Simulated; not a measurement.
The input, for the program:

```yaml
crystal:
  periodic: [false, false, false]
  atoms:
    - {symbol: B, position_ang: [0.128485, 1.280149, 1.133473]}
    - {symbol: Ge, position_ang: [-0.036389, -0.018695, -0.747254]}
    - {symbol: Si, position_ang: [0.040231, -0.529827, 1.459861]}
    - {symbol: H, position_ang: [0.123340, 2.379900, 1.017539]}
basis:
  gaussian: {orbitals: STO-3G}
correlation: {method: sc_nevpt2, electrons: outside_noble_gas, active_space: {window: {electrons: 12, orbitals: 7}, states: [{multiplicity: 1, weights: [1, 1, 0.5, 1]}, {multiplicity: 3, weights: [1]}], root: 0}}
output: {forces: true}
```

```sh
$ dft run in.yaml --threads 1 --pin off --events-out ev --progress --plain --max-ram 2393MiB
```

(1) Roughly how long does this take on 1 thread of Arm Neoverse V2, shared host, and how much host memory?

```
503 factors; integrals over basis functions are off by at most 3.3e-8 eV
mean field evaluation 1: about -64275.8971 eV, gradient 9.9e0 eV
mean field evaluation 2: about -64275.9091 eV, gradient 9.8e0 eV
mean field evaluation 4: about -64276.4365 eV, gradient 2.1e0 eV
mean field evaluation 8: about -64276.4691 eV, gradient 5.3e-3 eV
mean field evaluation 16: about -64276.4551 eV, gradient 1.0e0 eV
mean field -64276.46875523 eV, -2362.1166585993 hartree, gradient 7.9e-6 eV, S^2 0.000000; 2 other end points of the search recorded, 0 dependent functions left out; unrestricted orbitals would lower it
reference -64276.46875523 eV, -2362.1166585993 hartree; 26, 26 occupied and 7, 7 virtual orbitals, 503 factors
state -64276.90119348 eV, -2362.1325504121 hartree
state -64275.73908299 eV, -2362.0898436392 hartree
state -64274.58897706 eV, -2362.0475780259 hartree
state -64273.96289591 eV, -2362.0245699678 hartree
state -64276.90119348 eV, -2362.1325504121 hartree; corrected -64280.41906047 eV, -2362.2618296395 hartree
state -64275.73908299 eV, -2362.0898436392 hartree; corrected -64278.09469412 eV, -2362.1764107513 hartree
state -64274.58897706 eV, -2362.0475780259 hartree; corrected -64278.44004944 eV, -2362.1891023255 hartree
state -64273.96289591 eV, -2362.0245699678 hartree; corrected -64276.36172513 eV, -2362.1127253156 hartree
state -64276.26624639 eV, -2362.1092165368 hartree
state -64276.26624639 eV, -2362.1092165368 hartree; corrected -64278.66762465 eV, -2362.1974655601 hartree
the calculation of the forces begins
Total energy: -64280.41906047 eV, -2362.2618296395 hartree
Atom 0 at     0.128485     1.280149     1.133473 Å, force    -0.373883    -5.141077    -0.561520 eV/Å
Atom 1 at    -0.036389    -0.018695    -0.747254 Å, force     0.146170     0.170280     2.606984 eV/Å
Atom 2 at     0.040231    -0.529827     1.459861 Å, force     0.113696     2.606215    -2.024870 eV/Å
Atom 3 at     0.123340     2.379900     1.017539 Å, force     0.114017     2.364582    -0.020594 eV/Å
Dipole moment:    -0.004433    -0.242246     0.208823 e Å
```

Natural occupations, averaged over the states: 1.9999 1.9997 1.9951 1.9797 1.6614 1.3306 1.0336.

Forces (eV/Å):
```
B   -0.374 -5.141 -0.562
Ge   0.146  0.170  2.607
Si   0.114  2.606 -2.025
H    0.114  2.365 -0.021
```

Results:

(1) 1.6 s wall and 0.09 GiB.
